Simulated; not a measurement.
How the elastic constant C12 of rhombohedral A7 Sb moves with the method

No measured elastic constant is used here. The r²SCAN row is at the measured cell, the others at each level's own equilibrium cell.

| level (code) | value (GPa) | cell (Å³/atom) |
|---|---|---|
| LDA | 29.9 | 29.13 |
| LDA+SOC | 29.0 | 29.21 |
| PBE | 25.3 | 31.86 |
| PBE+SOC | … | 31.98 |
| PBEsol | 28.0 | 29.79 |
| revPBE | … | 32.91 |
| RPBE | 23.4 | 33.44 |
| PBE-D3(BJ) | 26.2 | 29.73 |
| r²SCAN | … | 30.20 |
| HSE06 | 27.8 | 31.05 |

Q: What belongs in the gaps?

A: 
- PBE+SOC, value (GPa): 24.2
- revPBE, value (GPa): 23.9
- r²SCAN, value (GPa): 30.6

LDA, LDA+SOC: LDA has no dispersion term either, though it tends to give short spacings of layers, chains or molecules. PBE, PBE+SOC, PBEsol, revPBE, RPBE, HSE06: the cell comes from a level without a dispersion term, which matters for the spacing of layers, chains or molecules. PBE-D3(BJ): the dispersion coefficients are held fixed in the derivatives. HSE06: hybrids on metals are sensitive to the k mesh. HSE06: the run warned that the count of filled bands differs between k points. Values are at the level's own equilibrium cell; r²SCAN at the measured cell. Cutoffs and k meshes differ between the levels. The program's density-functional and Hartree–Fock values are scalar-relativistic unless marked +SOC, with PAW data made under PBE.
